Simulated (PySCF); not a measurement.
# ethynylalumane (C2H3Al): core binding energies at several levels of theory

Aim: compute the core binding energies of ethynylalumane (C2H3Al) (`C#[C][AlH2]`) at several levels, and see how far they spread and what each costs.

The runs use PySCF 2.14.0, with density-fitted response routines of our own; the level of theory stands in each step. All values are computed, except where a source is named. Atoms count from 0, in the outputs and in this text.

## Step 1: The starting structure

6 atoms, charge 0, multiplicity 1; geometry from: GFN2-xTB. The atoms were then displaced at random by about 0.01 Å, so the start is not that level's minimum.

Bonds of the start (Å): C0–C1 1.24, C1–Al2 1.96, C0–H3 1.07, Al2–H4 1.54, Al2–H5 1.55.

## Step 2: Optimising the geometry at PBE0-D3(BJ)/def2-SVP

Job settings and geometry (Å):

```
{"job": {"xc": "PBE0", "basis": "def2-SVP", "d3": "d3bj", "grid": 1, "shake": 0.01, "kind": "geom"}, "charge": 0, "multiplicity": 1}
C      1.886320    -0.250160    -0.119530
C      0.658850    -0.076450    -0.044510
Al    -1.281780     0.153110     0.076620
H      2.944620    -0.354560    -0.197510
H     -2.247710    -1.046320    -0.008910
H     -1.936140     1.544370     0.275480
```

Started as:

```bash
$ OMP_NUM_THREADS=1 python probes_run.py task.json out
```

The driver reads the jobs from task.json and runs them one after another.

Output:

```text
step   0  E = -320.01162298  max force = 0.045724
step   1  E = -320.01398791  max force = 0.006130
step   2  E = -320.01418487  max force = 0.004267
step   3  E = -320.01441308  max force = 0.005737
step   4  E = -320.01447973  max force = 0.003382
step   5  E = -320.01457668  max force = 0.001000
step   6  E = -320.01459140  max force = 0.000577
step   7  E = -320.01459668  max force = 0.000402
optimisation converged
```

Wall time 13 s (1 thread of Arm Neoverse N1, shared host); peak memory 0.29 GiB.

Along the way:

```csv
step,energy from step 0 (eV),largest force component (eV/Å)
0,0.0000,2.3512
1,-0.0644,0.3152
2,-0.0697,0.2194
3,-0.0759,0.2950
4,-0.0777,0.1739
5,-0.0804,0.0514
6,-0.0808,0.0297
7,-0.0809,0.0207
```

Close pairs (by a distance rule), those that changed most:

```csv
bond,before (Å),after (Å),change (Å)
C1–Al2,1.958,1.914,-0.044
Al2–H4,1.542,1.584,+0.041
Al2–H5,1.550,1.584,+0.034
C0–C1,1.242,1.222,-0.020
C0–H3,1.066,1.077,+0.010
```

The end geometry stands in the next job.

```csv
at the end point,value
point group (found at 0.08 Å tolerance),C2v
"rotational constants (GHz, main isotopes)","130.3, 4.731, 4.566"
dipole moment (D),0.63
```

## Step 3: Core-electron binding energies: SCAN, X2C

Job settings and geometry (Å):

```
{"job": {"kind": "xps"}, "charge": 0, "multiplicity": 1}
C      1.838796    -0.175180    -0.129935
C      0.624814    -0.063827    -0.045242
Al    -1.276154     0.113096     0.085817
H      2.908489    -0.272715    -0.203660
H     -2.174322    -1.187376    -0.015191
H     -1.897471     1.555998     0.289922
```

Method: delta-SCF UKS SCAN, pcX-2 on the ionised atom, pcseg-1 elsewhere, spin-free X2C.

Output:

```text
ground state, core basis on atom 0 (C), 92 functions
  cycle   1  E = -320.67595505  |g| = 4.51e-01
  cycle   2  E = -320.61660764  |g| = 6.14e-01
  cycle   3  E = -320.72441538  |g| = 1.84e-01
  cycle   4  E = -320.73265242  |g| = 6.77e-02
  cycle   5  E = -320.73400229  |g| = 7.21e-03
  cycle   6  E = -320.73402193  |g| = 7.98e-04
  cycle   7  E = -320.73402303  |g| = 3.18e-04
  E(ground) = -320.76627629 Eh
hole in C 1s of atom 0
  cycle   1  E = -309.47767095  |g| = 1.50e+00
  cycle   2  E = -307.77798930  |g| = 2.05e+00
  cycle   3  E = -309.85491789  |g| = 5.67e-01
  cycle   4  E = -309.99335343  |g| = 3.54e-01
  cycle   5  E = -310.01910517  |g| = 2.33e-01
  cycle   6  E = -310.05309011  |g| = 2.30e-02
  cycle   7  E = -310.05381779  |g| = 1.03e-02
  cycle   8  E = -310.05418640  |g| = 6.72e-03
  cycle   9  E = -310.05435212  |g| = 4.01e-03
  cycle  10  E = -310.05438536  |g| = 1.23e-03
  cycle  11  E = -310.05438696  |g| = 3.71e-04
  E(ion) = -310.08561312 Eh   <S^2> = 0.8708   hole on atom = 1.000   binding energy = 290.636 eV
ground state, core basis on atom 1 (C), 92 functions
  cycle   1  E = -320.73542131  |g| = 6.51e-02
  cycle   2  E = -320.73339331  |g| = 9.25e-02
  cycle   3  E = -320.73492885  |g| = 5.24e-02
  cycle   4  E = -320.73569593  |g| = 3.24e-03
  cycle   5  E = -320.73570049  |g| = 6.85e-04
  cycle   6  E = -320.73569933  |g| = 8.93e-05
  E(ground) = -320.76765689 Eh
hole in C 1s of atom 1
  cycle   1  E = -309.50246453  |g| = 1.50e+00
  cycle   2  E = -308.38449741  |g| = 1.96e+00
  cycle   3  E = -309.87529302  |g| = 6.52e-01
  cycle   4  E = -309.96986011  |g| = 4.30e-01
  cycle   5  E = -310.06778659  |g| = 9.80e-02
  cycle   6  E = -310.07487974  |g| = 1.77e-02
  cycle   7  E = -310.07553625  |g| = 1.11e-02
  cycle   8  E = -310.07591092  |g| = 7.47e-03
  cycle   9  E = -310.07613179  |g| = 3.66e-03
  cycle  10  E = -310.07615973  |g| = 1.09e-03
  cycle  11  E = -310.07616334  |g| = 3.97e-04
  E(ion) = -310.10739493 Eh   <S^2> = 0.8616   hole on atom = 1.000   binding energy = 290.081 eV
ground state, core basis on atom 2 (Al), 103 functions
  cycle   1  E = -320.80009049  |g| = 2.42e-01
  cycle   2  E = -320.79894520  |g| = 7.96e-02
  cycle   3  E = -320.79146104  |g| = 1.78e-01
  cycle   4  E = -320.80036953  |g| = 1.74e-02
  cycle   5  E = -320.80041933  |g| = 6.74e-04
  cycle   6  E = -320.80041941  |g| = 2.06e-04
  E(ground) = -320.79533948 Eh
hole in Al 1s of atom 2
  cycle   1  E = -262.20046744  |g| = 3.97e+00
  cycle   2  E = -261.66531205  |g| = 2.19e+00
  cycle   3  E = -260.49525164  |g| = 1.69e+00
  cycle   4  E = -263.12463754  |g| = 3.20e-01
  cycle   5  E = -263.13116890  |g| = 3.36e-01
  cycle   6  E = -263.17812905  |g| = 1.56e-01
  cycle   7  E = -263.19260479  |g| = 1.08e-02
  cycle   8  E = -263.19266356  |g| = 3.52e-03
  cycle   9  E = -263.19267678  |g| = 1.09e-03
  cycle  10  E = -263.19267782  |g| = 5.76e-04
  cycle  11  E = -263.19267927  |g| = 4.53e-04
  E(ion) = -263.19167427 Eh   <S^2> = 0.7530   hole on atom = 1.000   binding energy = 1567.476 eV
hole in Al 2p of atom 2
  cycle   1  E = -317.53514409  |g| = 1.06e+00
  cycle   2  E = -316.92332805  |g| = 1.21e+00
  cycle   3  E = -317.47505398  |g| = 7.03e-01
  cycle   4  E = -317.75929099  |g| = 2.81e-01
  cycle   5  E = -317.79028390  |g| = 1.51e-01
  cycle   6  E = -317.80241864  |g| = 3.55e-02
  cycle   7  E = -317.80335180  |g| = 5.42e-03
  cycle   8  E = -317.80339299  |g| = 2.32e-03
  cycle   9  E = -317.80341003  |g| = 1.82e-03
  cycle  10  E = -317.80343139  |g| = 1.07e-03
  cycle  11  E = -317.80343832  |g| = 4.18e-04
  E(ion) = -317.80586074 Eh   <S^2> = 0.7666   hole on atom = 1.003   binding energy = 81.348 eV
  2p3/2 = 80.855 eV   2p1/2 = 81.445 eV
```

Wall time 13 s (1 thread of Arm Neoverse N1, shared host); peak memory 0.33 GiB.

The holes in one table. −ε is the ground-state orbital energy:

```csv
hole,stands for,environment,ΔSCF (eV; 2p as the shell's mean),−ε (eV),⟨S²⟩
C1s on C0,C0,terminal alkyne carbon,290.64 (doubtful),273.9,0.871
C1s on C1,C1,alkyne carbon,290.08 (doubtful),273.3,0.862
Al1s on Al2,Al2,"aluminium bonded to C, 2 H",1567.48,1518.5,0.753
Al2p on Al2,Al2,"aluminium bonded to C, 2 H",81.05,71.0,0.767
```

Doubtful: the ion did not converge, its hole moved, or its ⟨S²⟩ is well above 0.75.

With the spin-orbit splitting: Al2 2p3/2 80.86, 2p1/2 81.45 eV. The table gives each 2p level as the mean over the whole 2p shell (two parts 2p3/2, one part 2p1/2), which differs a little from the single hole in the log.

## Step 4: Core holes by ΔSCF: B3LYP, X2C

Settings changed since step 3:

```diff
@@ -1,2 +1,2 @@
-{"job": {"kind": "xps"}, "charge": 0, "multiplicity": 1}
+{"job": {"kind": "xps", "xc": "B3LYP"}, "charge": 0, "multiplicity": 1}
 C      1.838796    -0.175180    -0.129935
```

Method: delta-SCF UKS B3LYP, pcX-2 on the ionised atom, pcseg-1 elsewhere, spin-free X2C.

Output:

```text
ground state, core basis on atom 0 (C), 92 functions
  cycle   1  E = -320.78313257  |g| = 3.85e-01
  cycle   2  E = -320.76297540  |g| = 4.60e-01
  cycle   3  E = -320.82221851  |g| = 1.12e-01
  cycle   4  E = -320.82486062  |g| = 5.15e-02
  cycle   5  E = -320.82558104  |g| = 4.08e-03
  cycle   6  E = -320.82558793  |g| = 2.99e-04
  E(ground) = -320.82546887 Eh
hole in C 1s of atom 0
  cycle   1  E = -309.57286134  |g| = 1.51e+00
  cycle   2  E = -308.35553536  |g| = 2.00e+00
  cycle   3  E = -310.01685635  |g| = 4.81e-01
  cycle   4  E = -310.08463730  |g| = 3.35e-01
  cycle   5  E = -310.13341532  |g| = 8.91e-02
  cycle   6  E = -310.13882341  |g| = 8.33e-03
  cycle   7  E = -310.13896264  |g| = 3.86e-03
  cycle   8  E = -310.13903282  |g| = 1.65e-03
  cycle   9  E = -310.13904600  |g| = 4.28e-04
  E(ion) = -310.13890851 Eh   <S^2> = 0.7887   hole on atom = 1.000   binding energy = 290.796 eV
ground state, core basis on atom 1 (C), 92 functions
  cycle   1  E = -320.82681945  |g| = 4.59e-02
  cycle   2  E = -320.82627429  |g| = 5.08e-02
  cycle   3  E = -320.82666172  |g| = 3.30e-02
  cycle   4  E = -320.82694016  |g| = 3.78e-03
  cycle   5  E = -320.82694581  |g| = 1.54e-04
  E(ground) = -320.82677575 Eh
hole in C 1s of atom 1
  cycle   1  E = -309.59863910  |g| = 1.51e+00
  cycle   2  E = -308.70461934  |g| = 1.93e+00
  cycle   3  E = -309.90933835  |g| = 7.48e-01
  cycle   4  E = -310.11979601  |g| = 2.72e-01
  cycle   5  E = -310.15985651  |g| = 3.31e-02
  cycle   6  E = -310.16059114  |g| = 7.59e-03
  cycle   7  E = -310.16069894  |g| = 3.79e-03
  cycle   8  E = -310.16077275  |g| = 1.12e-03
  cycle   9  E = -310.16077785  |g| = 1.39e-04
  E(ion) = -310.16062206 Eh   <S^2> = 0.7871   hole on atom = 1.000   binding energy = 290.241 eV
ground state, core basis on atom 2 (Al), 103 functions
  cycle   1  E = -320.86493019  |g| = 1.37e-01
  cycle   2  E = -320.86498653  |g| = 3.13e-02
  cycle   3  E = -320.86490808  |g| = 2.83e-02
  cycle   4  E = -320.86500299  |g| = 1.77e-02
  cycle   5  E = -320.86508352  |g| = 1.14e-03
  cycle   6  E = -320.86508447  |g| = 6.10e-05
  E(ground) = -320.86505122 Eh
hole in Al 1s of atom 2
  cycle   1  E = -262.29225635  |g| = 4.02e+00
  cycle   2  E = -262.00672278  |g| = 2.12e+00
  cycle   3  E = -262.42508358  |g| = 1.15e+00
  cycle   4  E = -263.16048356  |g| = 5.11e-01
  cycle   5  E = -263.24079081  |g| = 3.30e-01
  cycle   6  E = -263.29919492  |g| = 5.09e-02
  cycle   7  E = -263.30086465  |g| = 4.32e-03
  cycle   8  E = -263.30087580  |g| = 7.24e-04
  cycle   9  E = -263.30087630  |g| = 1.61e-04
  E(ion) = -263.30083860 Eh   <S^2> = 0.7521   hole on atom = 1.000   binding energy = 1566.402 eV
hole in Al 2p of atom 2
  cycle   1  E = -317.60816425  |g| = 1.07e+00
  cycle   2  E = -317.27714885  |g| = 1.08e+00
  cycle   3  E = -317.66497728  |g| = 5.77e-01
  cycle   4  E = -317.85440801  |g| = 1.97e-01
  cycle   5  E = -317.86912200  |g| = 1.03e-01
  cycle   6  E = -317.87482071  |g| = 1.38e-02
  cycle   7  E = -317.87496581  |g| = 1.14e-03
  cycle   8  E = -317.87496822  |g| = 5.34e-04
  cycle   9  E = -317.87496923  |g| = 2.78e-04
  E(ion) = -317.87492972 Eh   <S^2> = 0.7547   hole on atom = 1.003   binding energy = 81.365 eV
  2p3/2 = 81.051 eV   2p1/2 = 81.519 eV
```

Run time: 14 s. Hardware: 1 thread of Arm Neoverse N1, shared host; peak memory 0.37 GiB.

The holes in one table. −ε is the ground-state orbital energy:

```csv
hole,stands for,environment,ΔSCF (eV; 2p as the shell's mean),−ε (eV),⟨S²⟩
C1s on C0,C0,terminal alkyne carbon,290.80,277.3,0.789
C1s on C1,C1,alkyne carbon,290.24,276.6,0.787
Al1s on Al2,Al2,"aluminium bonded to C, 2 H",1566.40,1527.7,0.752
Al2p on Al2,Al2,"aluminium bonded to C, 2 H",81.21,73.2,0.755
```

With the spin-orbit splitting: Al2 2p3/2 81.05, 2p1/2 81.52 eV. The table gives each 2p level as the mean over the whole 2p shell (two parts 2p3/2, one part 2p1/2), which differs a little from the single hole in the log.

## Step 5: Core holes by ΔSCF: PBE0, X2C

Settings changed since step 4:

```diff
@@ -1,2 +1,2 @@
-{"job": {"kind": "xps", "xc": "B3LYP"}, "charge": 0, "multiplicity": 1}
+{"job": {"kind": "xps", "xc": "PBE0"}, "charge": 0, "multiplicity": 1}
 C      1.838796    -0.175180    -0.129935
```

Level: delta-SCF UKS PBE0, pcX-2 on the ionised atom, pcseg-1 elsewhere, spin-free X2C.

Output:

```text
ground state, core basis on atom 0 (C), 92 functions
  cycle   1  E = -320.53889563  |g| = 3.53e-01
  cycle   2  E = -320.53137944  |g| = 3.83e-01
  cycle   3  E = -320.57079040  |g| = 1.08e-01
  cycle   4  E = -320.57346745  |g| = 4.03e-02
  cycle   5  E = -320.57390712  |g| = 2.96e-03
  cycle   6  E = -320.57390989  |g| = 2.09e-04
  E(ground) = -320.57378410 Eh
hole in C 1s of atom 0
  cycle   1  E = -309.34071334  |g| = 1.51e+00
  cycle   2  E = -308.40825655  |g| = 1.86e+00
  cycle   3  E = -309.78033569  |g| = 5.06e-01
  cycle   4  E = -309.85693321  |g| = 3.18e-01
  cycle   5  E = -309.90491794  |g| = 5.86e-02
  cycle   6  E = -309.90748594  |g| = 8.62e-03
  cycle   7  E = -309.90770827  |g| = 5.29e-03
  cycle   8  E = -309.90786419  |g| = 2.28e-03
  cycle   9  E = -309.90788818  |g| = 4.97e-04
  cycle  10  E = -309.90788795  |g| = 8.59e-05
  E(ion) = -309.90774727 Eh   <S^2> = 0.8106   hole on atom = 1.000   binding energy = 290.238 eV
ground state, core basis on atom 1 (C), 92 functions
  cycle   1  E = -320.57552714  |g| = 6.22e-02
  cycle   2  E = -320.57491013  |g| = 5.44e-02
  cycle   3  E = -320.57513051  |g| = 4.60e-02
  cycle   4  E = -320.57568320  |g| = 1.03e-03
  cycle   5  E = -320.57568379  |g| = 1.34e-04
  E(ground) = -320.57551066 Eh
hole in C 1s of atom 1
  cycle   1  E = -309.36512763  |g| = 1.51e+00
  cycle   2  E = -308.63276508  |g| = 1.82e+00
  cycle   3  E = -309.70137660  |g| = 7.10e-01
  cycle   4  E = -309.89881609  |g| = 2.34e-01
  cycle   5  E = -309.92823171  |g| = 2.56e-02
  cycle   6  E = -309.92878267  |g| = 8.00e-03
  cycle   7  E = -309.92896354  |g| = 5.05e-03
  cycle   8  E = -309.92912403  |g| = 1.43e-03
  cycle   9  E = -309.92912987  |g| = 3.13e-04
  E(ion) = -309.92896410 Eh   <S^2> = 0.8085   hole on atom = 1.000   binding energy = 289.707 eV
ground state, core basis on atom 2 (Al), 103 functions
  cycle   1  E = -320.61339636  |g| = 1.77e-01
  cycle   2  E = -320.61340644  |g| = 2.66e-02
  cycle   3  E = -320.61321050  |g| = 3.59e-02
  cycle   4  E = -320.61349154  |g| = 1.23e-02
  cycle   5  E = -320.61353042  |g| = 1.01e-03
  cycle   6  E = -320.61353113  |g| = 4.90e-05
  E(ground) = -320.61350012 Eh
hole in Al 1s of atom 2
  cycle   1  E = -262.07002112  |g| = 4.01e+00
  cycle   2  E = -262.04940467  |g| = 1.96e+00
  cycle   3  E = -262.47704799  |g| = 9.75e-01
  cycle   4  E = -262.94764249  |g| = 4.99e-01
  cycle   5  E = -263.05252825  |g| = 2.17e-01
  cycle   6  E = -263.07885106  |g| = 3.40e-02
  cycle   7  E = -263.07956126  |g| = 3.69e-03
  cycle   8  E = -263.07957043  |g| = 8.76e-04
  cycle   9  E = -263.07957042  |g| = 1.50e-04
  E(ion) = -263.07954379 Eh   <S^2> = 0.7522   hole on atom = 1.000   binding energy = 1565.579 eV
hole in Al 2p of atom 2
  cycle   1  E = -317.36763344  |g| = 1.06e+00
  cycle   2  E = -317.19288440  |g| = 9.55e-01
  cycle   3  E = -317.46438241  |g| = 5.26e-01
  cycle   4  E = -317.62074731  |g| = 1.58e-01
  cycle   5  E = -317.63060563  |g| = 7.69e-02
  cycle   6  E = -317.63388129  |g| = 9.41e-03
  cycle   7  E = -317.63395072  |g| = 1.04e-03
  cycle   8  E = -317.63395359  |g| = 6.24e-04
  cycle   9  E = -317.63395538  |g| = 3.78e-04
  E(ion) = -317.63392319 Eh   <S^2> = 0.7565   hole on atom = 1.003   binding energy = 81.078 eV
  2p3/2 = 80.764 eV   2p1/2 = 81.230 eV
```

It took 14 s on 1 thread of Arm Neoverse N1, shared host; peak memory 0.37 GiB.

Binding energies by hole, beside the orbital energy of the ground state; the difference holds orbital relaxation and, for a density functional, its self-interaction error:

```csv
hole,stands for,environment,ΔSCF (eV; 2p as the shell's mean),−ε (eV),⟨S²⟩
C1s on C0,C0,terminal alkyne carbon,290.24,278.7,0.811
C1s on C1,C1,alkyne carbon,289.71,278.1,0.809
Al1s on Al2,Al2,"aluminium bonded to C, 2 H",1565.58,1531.1,0.752
Al2p on Al2,Al2,"aluminium bonded to C, 2 H",80.92,73.9,0.756
```

With the spin-orbit splitting: Al2 2p3/2 80.76, 2p1/2 81.23 eV. The table gives each 2p level as the mean over the whole 2p shell (two parts 2p3/2, one part 2p1/2), which differs a little from the single hole in the log.

## Step 6: Core holes by ΔSCF: PBE, X2C

Settings changed since step 5:

```diff
@@ -1,2 +1,2 @@
-{"job": {"kind": "xps", "xc": "PBE0"}, "charge": 0, "multiplicity": 1}
+{"job": {"kind": "xps", "xc": "PBE"}, "charge": 0, "multiplicity": 1}
 C      1.838796    -0.175180    -0.129935
```

Method: delta-SCF UKS PBE, pcX-2 on the ionised atom, pcseg-1 elsewhere, spin-free X2C.

Output:

```text
ground state, core basis on atom 0 (C), 92 functions
  cycle   1  E = -320.48706245  |g| = 4.56e-01
  cycle   2  E = -320.38665003  |g| = 7.15e-01
  cycle   3  E = -320.54325216  |g| = 1.30e-01
  cycle   4  E = -320.54466782  |g| = 1.13e-01
  cycle   5  E = -320.54815261  |g| = 1.75e-02
  cycle   6  E = -320.54825988  |g| = 1.65e-03
  cycle   7  E = -320.54826215  |g| = 3.27e-04
  E(ground) = -320.54809203 Eh
hole in C 1s of atom 0
  cycle   1  E = -309.32897839  |g| = 1.52e+00
  cycle   2  E = -306.14171450  |g| = 2.41e+00
  cycle   3  E = -309.52177526  |g| = 6.99e-01
  cycle   4  E = -309.85404318  |g| = 2.87e-01
  cycle   5  E = -309.80999781  |g| = 4.19e-01
  cycle   6  E = -309.89581180  |g| = 3.49e-02
  cycle   7  E = -309.89656410  |g| = 9.75e-03
  cycle   8  E = -309.89668779  |g| = 2.35e-03
  cycle   9  E = -309.89670019  |g| = 1.29e-03
  cycle  10  E = -309.89670469  |g| = 2.37e-04
  E(ion) = -309.89651671 Eh   <S^2> = 0.7848   hole on atom = 1.000   binding energy = 289.844 eV
ground state, core basis on atom 1 (C), 92 functions
  cycle   1  E = -320.54945058  |g| = 7.83e-02
  cycle   2  E = -320.54664105  |g| = 1.07e-01
  cycle   3  E = -320.54786298  |g| = 8.30e-02
  cycle   4  E = -320.54969679  |g| = 7.71e-03
  cycle   5  E = -320.54971819  |g| = 3.49e-04
  cycle   6  E = -320.54971684  |g| = 1.29e-04
  E(ground) = -320.54948476 Eh
hole in C 1s of atom 1
  cycle   1  E = -309.35118536  |g| = 1.52e+00
  cycle   2  E = -307.48255523  |g| = 2.25e+00
  cycle   3  E = -309.80265074  |g| = 4.31e-01
  cycle   4  E = -309.90757440  |g| = 1.13e-01
  cycle   5  E = -309.91569299  |g| = 2.47e-02
  cycle   6  E = -309.91580291  |g| = 2.71e-02
  cycle   7  E = -309.91616687  |g| = 3.98e-03
  cycle   8  E = -309.91619215  |g| = 1.74e-03
  cycle   9  E = -309.91619994  |g| = 9.28e-04
  cycle  10  E = -309.91620153  |g| = 1.47e-04
  E(ion) = -309.91597995 Eh   <S^2> = 0.7842   hole on atom = 1.000   binding energy = 289.352 eV
ground state, core basis on atom 2 (Al), 103 functions
  cycle   1  E = -320.58798156  |g| = 2.27e-01
  cycle   2  E = -320.58789963  |g| = 4.20e-02
  cycle   3  E = -320.58678389  |g| = 7.42e-02
  cycle   4  E = -320.58783156  |g| = 3.49e-02
  cycle   5  E = -320.58815123  |g| = 3.65e-03
  cycle   6  E = -320.58815652  |g| = 1.92e-04
  E(ground) = -320.58811725 Eh
hole in Al 1s of atom 2
  cycle   1  E = -262.07164514  |g| = 4.04e+00
  cycle   2  E = -261.11696029  |g| = 2.45e+00
  cycle   3  E = -255.62292546  |g| = 2.47e+00
  cycle   4  E = -262.94751453  |g| = 4.44e-01
  cycle   5  E = -262.95706471  |g| = 4.82e-01
  cycle   6  E = -263.02388300  |g| = 3.49e-01
  cycle   7  E = -263.09053458  |g| = 2.72e-02
  cycle   8  E = -263.09116636  |g| = 7.06e-03
  cycle   9  E = -263.09120634  |g| = 9.89e-04
  cycle  10  E = -263.09120744  |g| = 2.17e-04
  E(ion) = -263.09117142 Eh   <S^2> = 0.7519   hole on atom = 1.000   binding energy = 1564.572 eV
hole in Al 2p of atom 2
  cycle   1  E = -317.34708835  |g| = 1.07e+00
  cycle   2  E = -316.43444316  |g| = 1.39e+00
  cycle   3  E = -317.22117976  |g| = 7.70e-01
  cycle   4  E = -317.55492441  |g| = 3.37e-01
  cycle   5  E = -317.59188822  |g| = 2.15e-01
  cycle   6  E = -317.61582566  |g| = 4.50e-02
  cycle   7  E = -317.61737954  |g| = 5.68e-03
  cycle   8  E = -317.61740772  |g| = 1.03e-03
  cycle   9  E = -317.61740874  |g| = 3.88e-04
  E(ion) = -317.61736546 Eh   <S^2> = 0.7558   hole on atom = 1.003   binding energy = 80.838 eV
  2p3/2 = 80.483 eV   2p1/2 = 80.977 eV
```

Run time: 8.6 s. Hardware: 1 thread of Arm Neoverse N1, shared host; peak memory 0.37 GiB.

Binding energies by hole, beside the orbital energy of the ground state; the difference holds orbital relaxation and, for a density functional, its self-interaction error:

```csv
hole,stands for,environment,ΔSCF (eV; 2p as the shell's mean),−ε (eV),⟨S²⟩
C1s on C0,C0,terminal alkyne carbon,289.84,269.4,0.785
C1s on C1,C1,alkyne carbon,289.35,268.8,0.784
Al1s on Al2,Al2,"aluminium bonded to C, 2 H",1564.57,1509.8,0.752
Al2p on Al2,Al2,"aluminium bonded to C, 2 H",80.65,69.1,0.756
```

With the spin-orbit splitting: Al2 2p3/2 80.48, 2p1/2 80.98 eV. The table gives each 2p level as the mean over the whole 2p shell (two parts 2p3/2, one part 2p1/2), which differs a little from the single hole in the log.

(Part 1 of 2 ends here.)
